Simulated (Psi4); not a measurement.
**[O2]− (superoxide): a chain of runs**

Aim: a structure relaxation (USVWN-RPA/def2-SVP), then vibrational wavenumbers, then vibrational wavenumbers (USVWN-RPA/def2-SVP), then the energy (USCS-MP2/aug-cc-pVDZ) of [O2]− (superoxide). 

Program for the calculation: Psi4 1.11.

1 further run of the same task is left out (it didn't finish).

### 1 The system as given

[O2]−: 2 atoms, total charge -1, spin state doublet. As SMILES, `[O][O-]`. The shape is that of a GFN2-xTB optimisation. The run starts from this shape.

Bond lengths: O1–O2 1.341 Å.

### 2 A geometry optimisation at USVWN-RPA/def2-SVP (density fitting) (run 1)

Input file o2.py:

```python
import psi4

psi4.set_memory('1600 MB')
psi4.set_num_threads(1)
psi4.core.set_output_file('o2.out', False)

molecule = psi4.geometry("""
-1 2
O      0.000000     0.000000     0.000000
O      0.000000     0.000000     1.341480
units angstrom
""")

options = {'basis': 'def2-SVP', 'reference': 'uks', 'geom_maxiter': 60, 'level_shift': 0.3, 'level_shift_cutoff': 1e-09, 'd_convergence': 1e-06, 'maxiter': 150}
psi4.set_options(options)

energy_value, wavefunction = psi4.optimize("SVWN", molecule=molecule, return_wfn=True)
print(f'SVWN energy: {energy_value:.10f} Eh')
molecule.save_xyz_file('final.xyz', False)
for k, v in sorted(psi4.core.scalar_variables().items()):
    print(f'{k:45s} {v:18.10f}')
```

The run is started by

```sh
$ python o2.py
```

o2.out:

```text
gradient() will perform analytic gradient computation.

   => Loading Basis Set <=

    Name: DEF2-SVP
    Role: ORBITAL
    Keyword: BASIS

         ---------------------------------------------------------
                                   SCF
                              UKS Reference
                        1 Threads,   1525 MiB Core
         ---------------------------------------------------------

  ==> Geometry <==

    Molecular point group: d2h
    Full point group: D_inf_h

    Geometry (in Angstrom), charge = -1, multiplicity = 2:

       Center              X                  Y                   Z               Mass
    ------------   -----------------  -----------------  -----------------  -----------------
         O            0.000000000000     0.000000000000    -0.670740000000    15.994914619570
         O            0.000000000000     0.000000000000     0.670740000000    15.994914619570

  Running in d2h symmetry.

  Rotational constants: A = ************  B =      1.17132  C =      1.17132 [cm^-1]
  Rotational constants: A = ************  B =  35115.33892  C =  35115.33892 [MHz]
  Nuclear repulsion =   25.246251515400900

  Charge       = -1
  Multiplicity = 2
  Electrons    = 17
  Nalpha       = 9
  Nbeta        = 8

  ==> Algorithm <==

  SCF Algorithm Type is DF.
  DIIS enabled.
  MOM disabled.
  Fractional occupation disabled.
  Guess Type is SAD.
  Energy threshold   = 1.00e-08
  Density threshold  = 1.00e-06
  Integral threshold = 1.00e-12

  ==> Primary Basis <==

  Basis Set: DEF2-SVP
    Blend: DEF2-SVP
    Number of shells: 12
    Number of basis functions: 28
    Number of Cartesian functions: 30
    Spherical Harmonics?: true
    Max angular momentum: 2

  ==> DFT Potential <==

   => LibXC <=

    Version 7.1.2

   => Composite Functional: SVWN <=

    Slater exchange
    Vosko, Wilk & Nusair (VWN5_RPA)

    Deriv               =              1
    GGA                 =          FALSE
    Meta                =          FALSE

    Exchange Hybrid     =          FALSE
    MP2 Hybrid          =          FALSE

   => Exchange Functionals <=

    1.0000         XC_LDA_X

   => Correlation Functionals <=

    1.0000   XC_LDA_C_VWN_RPA

   => LibXC Density Thresholds  <==

    XC_LDA_C_VWN_RPA:  1.00E-15
    XC_LDA_X:  1.00E-15

   => Molecular Quadrature <=

    Radial Scheme          =       TREUTLER
    Pruning Scheme         =           NONE
    Nuclear Scheme         =       TREUTLER

    Blocking Scheme        =         OCTREE
    BS radius alpha        =              1
    Pruning alpha          =              1
    Radial Points          =             75
    Spherical Points       =            302
    Total Points           =          41454
    Total Blocks           =            362
    Max Points             =            256
    Max Functions          =             28
    Weights Tolerance      =       1.00E-15

   => Loading Basis Set <=

    Name: (DEF2-SVP AUX)
    Role: JKFIT
    Keyword: DF_BASIS_SCF

  ==> Integral Setup <==

  DFHelper Memory: AOs need 0.001 GiB; user supplied 1.110 GiB.
  SCF_SUBTYPE=INCORE selected. In-core MEM_DF algorithm will be used.
  Using in-core AOs.

  ==> MemDFJK: Density-Fitted J/K Matrices <==

    J tasked:                   Yes
    K tasked:                    No
    wK tasked:                   No
    Memory [MiB]:              1136
    Algorithm:                 Core
    Schwarz Cutoff:           1E-12
    Mask sparsity (%):       0.0000
    Fitting Condition:        1E-10

   => Auxiliary Basis Set <=

  Basis Set: (DEF2-SVP AUX)
    Blend: DEF2-UNIVERSAL-JKFIT
    Number of shells: 50
    Number of basis functions: 154
    Number of Cartesian functions: 186
    Spherical Harmonics?: true
    Max angular momentum: 4

  Cached 100.0% of DFT collocation blocks in 0.008 [GiB].

  Minimum eigenvalue in the overlap matrix is 3.9760394757E-02.
  Reciprocal condition number of the overlap matrix is 1.4986666624E-02.
    Using symmetric orthogonalization.

  ==> Pre-Iterations <==

  SCF Guess: Superposition of Atomic Densities via on-the-fly atomic UHF (no occupation information).

   -------------------------
    Irrep   Nso     Nmo
   -------------------------
     Ag         7       7
     B1g        1       1
     B2g        3       3
     B3g        3       3
     Au         1       1
     B1u        7       7
     B2u        3       3
     B3u        3       3
   -------------------------
    Total      28      28
   -------------------------

  ==> Iterations <==

                           Total Energy        Delta E     RMS |[F,P]|

   @DF-UKS iter SAD:  -148.99811862308604   -1.48998e+02   0.00000e+00
   @DF-UKS iter   1:  -149.33536827921856   -3.37250e-01   4.59060e-02 DIIS/ADIIS/SHIFT
   @DF-UKS iter   2:  -149.39445597067331   -5.90877e-02   3.34690e-02 DIIS/ADIIS/SHIFT
   @DF-UKS iter   3:  -149.44944502123789   -5.49891e-02   4.49702e-03 DIIS/ADIIS/SHIFT
   @DF-UKS iter   4:  -149.45047478916624   -1.02977e-03   7.61444e-04 DIIS/ADIIS/SHIFT
   @DF-UKS iter   5:  -149.45050689786149   -3.21087e-05   1.24611e-04 DIIS/ADIIS/SHIFT
   @DF-UKS iter   6:  -149.45050786208969   -9.64228e-07   2.57793e-05 DIIS/SHIFT
   @DF-UKS iter   7:  -149.45050790565602   -4.35663e-08   5.54760e-06 DIIS/SHIFT
   @DF-UKS iter   8:  -149.45050790772433   -2.06830e-09   1.19312e-06 DIIS/SHIFT
   @DF-UKS iter   9:  -149.45050790782389   -9.95612e-11   2.53099e-07 DIIS/SHIFT
  Energy and wave function converged.

  ==> Post-Iterations <==

[... 6 lines left out ...]
   @S^2 Expected:                7.500000000E-01
[... 1 line left out ...]
   @S   Expected:                5.000000000E-01
[... 37 lines left out ...]
    Final Occupation by Irrep:
[... 10 lines left out ...]
    Nuclear Repulsion Energy =             25.2462515154008997
[... 1 line left out ...]
    Two-Electron Energy =                 105.1671659758948749
[... 1 line left out ...]
    Empirical Dispersion Energy =           0.0000000000000000
[... 1 line left out ...]
    Total Energy =                       -149.4505079078238907
[... 24 lines left out ...]
 Dipole Y            :          0.0000000            0.0000000            0.0000000
[... 71 lines left out ...]
    Weights Tolerance      =       1.00E-15
[... 35 lines left out ...]
	Measures of convergence in internal coordinates in au.
[... 6 lines left out ...]
	  Convergence Criteria     1.00e-06 *    3.00e-04 *             o    1.20e-03 *             o~
[... 118 lines left out ...]
                           Total Energy        Delta E     RMS |[F,P]|
[... 2 lines left out ...]
   @DF-UKS iter   1:  -149.44860855534409    1.08821e-02   6.60642e-03 DIIS/ADIIS/SHIFT
[... 1 line left out ...]
   @DF-UKS iter   3:  -149.45065230538034   -3.60471e-05   1.93793e-04 DIIS/ADIIS/SHIFT
[... 1 line left out ...]
   @DF-UKS iter   5:  -149.45065520429600   -3.26038e-07   1.54157e-05 DIIS/SHIFT
[... 1 line left out ...]
   @DF-UKS iter   7:  -149.45065522043771   -5.27194e-10   4.88655e-07 DIIS/SHIFT
[... 9 lines left out ...]
   @Spin Contamination Metric:   8.533086374E-04
[... 1 line left out ...]
   @S^2 Observed:                7.508533086E-01
[... 1 line left out ...]
   @S   Observed:                5.000000000E-01
[... 8 lines left out ...]
  @DF-UKS Final Energy:  -149.45065522043771
[... 4 lines left out ...]
    One-Electron Energy =                -263.6485476384597746
[... 1 line left out ...]
    DFT Exchange-Correlation Energy =     -16.6315859415273977
[... 1 line left out ...]
    VV10 Nonlocal Energy =                  0.0000000000000000
[... 24 lines left out ...]
 Dipole X            :          0.0000000            0.0000000            0.0000000
[... 1 line left out ...]
 Dipole Z            :          0.0000000            0.0000000            0.0000000
[... 73 lines left out ...]
	                                 ==> Convergence Check <==
[... 6 lines left out ...]
	   Step    Total Energy     Delta E     Max Force     RMS Force      Max Disp      RMS Disp
[... 84 lines left out ...]
                           Total Energy        Delta E     RMS |[F,P]|
[... 2 lines left out ...]
   @DF-UKS iter   1:  -149.44862567185430    4.48974e-03   6.59202e-03 DIIS/ADIIS/SHIFT
[... 1 line left out ...]
   @DF-UKS iter   3:  -149.45065964019309   -3.46909e-05   1.55267e-04 DIIS/ADIIS/SHIFT
[... 1 line left out ...]
   @DF-UKS iter   5:  -149.45066195452057   -4.00082e-07   1.25299e-05 DIIS/SHIFT
[... 1 line left out ...]
   @DF-UKS iter   7:  -149.45066196661060   -6.37783e-10   5.07350e-07 DIIS/SHIFT
[... 9 lines left out ...]
   @Spin Contamination Metric:   8.519064888E-04
[... 1 line left out ...]
   @S^2 Observed:                7.508519065E-01
[... 1 line left out ...]
   @S   Observed:                5.000000000E-01
[... 1 line left out ...]
    Orbital Energies [Eh]
    ---------------------

    Alpha Occupied:

       1B1u  -18.294751     1Ag   -18.294208     2Ag    -0.665884
       2B1u   -0.317265     3Ag    -0.065248     1B3u   -0.047967
       1B2u   -0.012012     1B2g    0.144300     1B3g    0.183052

    Alpha Virtual:

       3B1u    0.738345     4Ag     1.338281     4B1u    1.387451
       2B3u    1.411258     2B2u    1.439102     2B2g    1.515480
       2B3g    1.540209     5Ag     1.562946     5B1u    1.744646
       3B3u    2.768692     3B2u    2.797683     6Ag     3.065250
       1B1g    3.069623     7Ag     3.133839     1Au     3.250486
       6B1u    3.250623     3B2g    3.707474     3B3g    3.738929
       7B1u    4.366106

    Beta Occupied:

       1B1u  -18.281547     1Ag   -18.281014     2Ag    -0.643740
       2B1u   -0.289502     3Ag    -0.047041     1B3u   -0.005150
       1B2u    0.001729     1B3g    0.199408

    Beta Virtual:

       1B2g    0.494790     3B1u    0.758766     4Ag     1.354542
       4B1u    1.401497     2B3u    1.446859     2B2u    1.450672
       2B2g    1.549658     2B3g    1.551114     5Ag     1.572440
       5B1u    1.759193     3B3u    2.799465     3B2u    2.807370
       1B1g    3.102326     6Ag     3.103394     7Ag     3.149964
       1Au     3.284332     6B1u    3.285577     3B2g    3.743239
       3B3g    3.750363     7B1u    4.385662

    Final Occupation by Irrep:
             Ag   B1g   B2g   B3g    Au   B1u   B2u   B3u
    DOCC [     3,    0,    0,    1,    0,    2,    1,    1 ]
    SOCC [     0,    0,    1,    0,    0,    0,    0,    0 ]
    NA   [     3,    0,    1,    1,    0,    2,    1,    1 ]
    NB   [     3,    0,    0,    1,    0,    2,    1,    1 ]

  @DF-UKS Final Energy:  -149.45066196661060

   => Energetics <=

    Nuclear Repulsion Energy =             25.5097885092382306
    One-Electron Energy =                -263.7613028186175370
    Two-Electron Energy =                 105.4344554730909351
    DFT Exchange-Correlation Energy =     -16.6336031303222214
    Empirical Dispersion Energy =           0.0000000000000000
    VV10 Nonlocal Energy =                  0.0000000000000000
    Total Energy =                       -149.4506619666105962

  UHF NO Occupations:
  HONO-2 :    2B1u 1.9999190
  HONO-1 :    1B3u 1.9997755
  HONO-0 :    1B2g 1.0000000
  LUNO+0 :    2B3u 0.0002245
  LUNO+1 :    3B1u 0.0000810
  LUNO+2 :    4 Ag 0.0000521
  LUNO+3 :    2B2u 0.0000295

Computation Completed

Properties will be evaluated at   0.000000,   0.000000,   0.000000 [a0]

Properties computed using the SCF density matrix

 Multipole Moments:

 ------------------------------------------------------------------------------------
     Multipole            Electronic (a.u.)      Nuclear  (a.u.)        Total (a.u.)
 ------------------------------------------------------------------------------------

 L = 1.  Multiply by 2.5417464519 to convert [e a0] to [Debye]
 Dipole X            :          0.0000000            0.0000000            0.0000000
 Dipole Y            :          0.0000000            0.0000000            0.0000000
 Dipole Z            :          0.0000000            0.0000000            0.0000000
 Magnitude           :                                                    0.0000000

 ------------------------------------------------------------------------------------

	total time  =          0 seconds =       0.00 minutes

         ------------------------------------------------------------
                                   SCF GRAD
         ------------------------------------------------------------

  ==> Geometry <==

    Molecular point group: d2h
    Full point group: D_inf_h

    Geometry (in Angstrom), charge = -1, multiplicity = 2:

       Center              X                  Y                   Z               Mass
    ------------   -----------------  -----------------  -----------------  -----------------
         O            0.000000000000     0.000000000000    -0.663810706832    15.994914619570
         O            0.000000000000     0.000000000000     0.663810706832    15.994914619570

  Nuclear repulsion =   25.509788509238231

   => Molecular Quadrature <=

    Radial Scheme          =       TREUTLER
    Pruning Scheme         =           NONE
    Nuclear Scheme         =       TREUTLER

    Blocking Scheme        =         OCTREE
    BS radius alpha        =              1
    Pruning alpha          =              1
    Radial Points          =             75
    Spherical Points       =            302
    Total Points           =          41454
    Total Blocks           =            366
    Max Points             =            254
    Max Functions          =             28
    Weights Tolerance      =       1.00E-15

  -Total Gradient:
     Atom            X                  Y                   Z
    ------   -----------------  -----------------  -----------------
       1        0.000000000000     0.000000000000     0.000115734847
       2        0.000000000000     0.000000000000    -0.000115734847

	total time  =          0 seconds =       0.00 minutes

    			-----------------------------------------

    			 OPTKING 3.0: for geometry optimizations

    			        with contributions from

    			-----------------------------------------

	                            ===> Fragment 1 <==

	 Z (Atomic Numbers)          Masses                          Geom
	       8.000000            15.994915          0.00000000  0.00000000 -1.25442044
	       8.000000            15.994915          0.00000000  0.00000000  1.25442044

	 - Coordinate -           - BOHR/RAD -       - ANG/DEG -
	 R(1,2)           =         2.508841           1.327621

	        --- Internal Coordinate Step in ANG or DEG, aJ/ANG or AJ/DEG ---
	-------------------------------------------------------------------------------
	           Coordinate      Previous         Force          Change          New
	           ----------      --------        ------          ------        ------
	               R(1,2)       1.32762        0.00095        0.00014       1.32776
	-------------------------------------------------------------------------------

	                                 ==> Convergence Check <==

	Measures of convergence in internal coordinates in au.

	Criteria marked as inactive (o), active & met (*), and active & unmet ( ).

	----------------------------------------------------------------------------------------------
	   Step    Total Energy     Delta E     Max Force     RMS Force      Max Disp      RMS Disp
	----------------------------------------------------------------------------------------------
	  Convergence Criteria     1.00e-06 *    3.00e-04 *             o    1.20e-03 *             o
	----------------------------------------------------------------------------------------------
	     3    -149.45066197   -6.75e-06      1.16e-04 *    1.16e-04 o    2.56e-04 *    2.56e-04 o  ~
	----------------------------------------------------------------------------------------------

Next Geometry in Ang
	Fragment 1 (Ang)

	    O   0.0000000000   0.0000000000  -0.6638785519
	    O   0.0000000000   0.0000000000   0.6638785519

    Final optimized geometry and variables:
    Molecular point group: d2h
    Full point group: D_inf_h

    Geometry (in Angstrom), charge = -1, multiplicity = 2:

    O            0.000000000000     0.000000000000    -0.663810706832
    O            0.000000000000     0.000000000000     0.663810706832

[set-up sections that repeat, and orbital energies of the middle runs, are left out above]
```

Standard output:

```text
Some dependencies such as QCElemental have not yet finished migration to pydantic v2. If issues are encountered please downgrade pydantic or upgrade QCElemental as appropriate
Optimizer: Optimization complete!
SVWN energy: -149.4506619666 Eh
CURRENT ENERGY                                   -149.4506619666
CURRENT REFERENCE ENERGY                         -149.4506619666
DD SOLVATION ENERGY                                 0.0000000000
DFT FUNCTIONAL TOTAL ENERGY                      -149.4506619666
DFT TOTAL ENERGY                                 -149.4506619666
DFT VV10 ENERGY                                     0.0000000000
DFT XC ENERGY                                     -16.6336031303
GRID ELECTRONS ALPHA                                8.9999993774
GRID ELECTRONS BETA                                 7.9999994943
GRID ELECTRONS TOTAL                               16.9999988717
NUCLEAR REPULSION ENERGY                           25.5097885092
ONE-ELECTRON ENERGY                              -263.7613028186
OPTIMIZATION ITERATIONS                             3.0000000000
PCM POLARIZATION ENERGY                             0.0000000000
PE ENERGY                                           0.0000000000
SCF ITERATION ENERGY                             -149.4506619666
SCF ITERATIONS                                      7.0000000000
SCF TOTAL ENERGY                                 -149.4506619666
TWO-ELECTRON ENERGY                               105.4344554731
XC GRID RADIAL POINTS                              75.0000000000
XC GRID SPHERICAL POINTS                          302.0000000000
XC GRID TOTAL POINTS                            41454.0000000000
```

Wall time 3.9 s (1 thread of Intel Xeon Platinum 8559C (Emerald Rapids), shared host); peak memory 0.23 GiB.

The path in brief:

```tsv
step	energy from the first frame kept (eV)	largest force (eV/Å)
0	0.0000	0.6019
1	-0.0040	0.1291
2	-0.0042	0.0060
```

After the run. Bond lengths: O1–O2 1.328 Å.

(Continued in part 2 of 3.)
